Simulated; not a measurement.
Geometry optimisation, UKS B3LYP/STO-3G.

input.yaml

```yaml
crystal:
  periodic: [false, false, false]
  atoms:
    - { symbol: C, position_ang: [-0.2274, 0.5801, -1.671] }
    - { symbol: C, position_ang: [1.0022, -0.3646, -1.37] }
    - { symbol: O, position_ang: [0.8331, -1.1871, -0.4515] }
    - { symbol: O, position_ang: [2.0016, -0.2018, -2.0793] }
    - { symbol: H, position_ang: [0.1144, 1.5057, -2.1314] }
    - { symbol: H, position_ang: [-0.7733, 0.7977, -0.753] }
    - { symbol: H, position_ang: [-0.8963, 0.067, -2.3629] }
    - { symbol: C, position_ang: [-0.3021, -0.4804, 2.1804] }
    - { symbol: C, position_ang: [-0.7367, -0.1192, 3.2333] }
    - { symbol: H, position_ang: [0.0766, -0.7863, 1.2315] }
    - { symbol: H, position_ang: [-1.0922, 0.1889, 4.1738] }
total_charge: -1
magnetization:
  spin_polarized: true
basis:
  gaussian: { orbitals: STO-3G }
hamiltonian:
  xc: b3lyp
relax:
  f_tol: 0.02
  max_steps: 40
output:
  orbitals: {}
```

Command:

```bash
$ dft run input.yaml --threads 1 --pin off --max-ram 2048MiB --backend cpu --events-out ev --progress --plain --runs-dir out
```

Q: Where does it end, and by what steps?

A: The run converged. The force dipped under the threshold on the way, but the program's further checks kept it going. Limits of this set-up: minimal basis, an anion without diffuse functions, the dipole of an ion depends on the origin. After 30 steps the energy has fallen by 1.442 eV; H7 moved furthest, 1.34 Å.

```csv
step,energy less start (eV),largest force component (eV/Å),accepted
0,0.0000,5.071,yes
2,-1.1778,1.484,yes
4,-1.3791,0.484,yes
6,-1.4237,0.289,yes
8,-1.4315,0.123,yes
10,-1.4347,0.190,no
12,-1.4364,0.155,yes
14,-1.4377,0.062,yes
16,-1.4250,0.512,no
18,-1.4396,0.033,yes
20,-1.4363,0.247,no
22,-1.4405,0.037,yes
24,-1.4410,0.043,yes
26,-1.4417,0.039,yes
28,-1.4411,0.106,no
30,-1.4419,0.010,yes
```

```xyz
11
Properties=species:S:1:pos:R:3
C -0.192 0.643 -1.285
C 1.050 -0.398 -1.292
O 1.296 -1.039 -0.137
O 1.713 -0.549 -2.371
H -0.288 1.119 -2.274
H -0.046 1.430 -0.528
H -1.137 0.130 -1.048
C -0.279 -0.443 1.804
C -0.994 -0.195 2.752
H 0.509 -0.725 0.787
H -1.631 0.027 3.591
```

The run took 110 s on 1 thread of Arm Neoverse V1, with other jobs on the host, peak memory 0.13 GiB.
